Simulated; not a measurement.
Species: C2H (charge 0, doublet). It need not be the lowest isomer of its formula. 
Coordinates optimised at B3LYP-D3(BJ)/def2-TZVP:
```xyz
3

H      0.0000     0.0000    -1.5362
C      0.0000     0.0000    -0.4720
C      0.0000     0.0000     0.7280
```
Charge 0, spin multiplicity 2.

Computed values are from the program. Valence correlation only, unless marked. UHF or UKS for open shells. Spin-orbit coupling is left out. Non-relativistic. Basis-set limits of correlation are two-point, X^-3; Hartree-Fock from the larger set.

```yaml
atomisation energy De: 1100.6 kJ/mol at CCSD(T)/CBS(def2-TZVPPD,def2-QZVPPD)
enthalpy of formation, 298 K (by atomisation, measured atoms): 579.3 kJ/mol at CCSD(T)/CBS(def2-TZVPPD,def2-QZVPPD)
vertical electron affinity (to the singlet; negative means unbound): 2.88 eV at CCSD(T)/CBS(def2-TZVPPD,def2-QZVPPD)
total_energy: -76.4983 Eh at CCSD(T)/CBS(def2-TZVPPD,def2-QZVPPD)
dipole_moment: 0.75 D at CCSD(T)/aug-cc-pVDZ
zero_point_energy: 36.9 kJ/mol at B3LYP-D3(BJ)/def2-TZVP, harmonic
highest_harmonic_wavenumber: 3453 cm⁻¹ at B3LYP-D3(BJ)/def2-TZVP
```

The UHF reference is spin-contaminated (<S^2> 0.36 over the pure value in the largest basis). The T1 diagnostic of CCSD in the largest basis is 0.062, which is high, so the coupled-cluster rows are less sure than usual.
